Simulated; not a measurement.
C₂H₃O₂ (SMILES [CH2-]OC=O), charge -1, singlet, at the geometry of the source list (a gas-phase anion, which may not be bound at this level); the program with PBE-D3BJ/cc-pVDZ.

The input:
Input:
```yaml
crystal:
  periodic: [false, false, false]
  atoms:
    - {symbol: C, position_ang: [-1.05528800, -0.06733800, 0.00000000]}
    - {symbol: O, position_ang: [-0.83509800, -1.26168100, 0.00000000]}
    - {symbol: O, position_ang: [-0.12407900, 0.90336900, 0.00000000]}
    - {symbol: H, position_ang: [-2.05243900, 0.39112600, 0.00000000]}
    - {symbol: C, position_ang: [1.23282000, 0.41381500, 0.00000000]}
    - {symbol: H, position_ang: [1.41704200, -0.18964400, 0.88939700]}
    - {symbol: H, position_ang: [1.41704200, -0.18964400, -0.88939700]}
basis:
  gaussian:
    orbitals: cc-pVDZ
hamiltonian:
  xc: pbe
  dispersion: d3bj
total_charge: -1
```

### Question
Predict the main parts of the log of this run.

### Answer

```
Functional definition: PBE
804 factors; their error is unknown
mean field evaluation 1: about -6203.3493 eV, gradient 4.4e1 eV
mean field evaluation 2: about -6163.4203 eV, gradient 1.0e2 eV
mean field evaluation 4: about -6207.2094 eV, gradient 1.9e1 eV
mean field evaluation 8: about -6207.9299 eV, gradient 5.4e-1 eV
mean field evaluation 16: about -6182.5514 eV, gradient 6.4e1 eV
mean field evaluation 32: about -6207.8860 eV, gradient 8.5e-5 eV
mean field -6207.88597731 eV, -228.1356018101 hartree, gradient 8.5e-5 eV, S^2 0.000000; 3 other end points of the search recorded, 0 dependent functions left out
reference -6207.88600258 eV, -228.1356027387 hartree; 16, 16 occupied and 55, 55 virtual orbitals, 804 factors
Total energy: -6207.98647767 eV, -228.1392951300 hartree
```
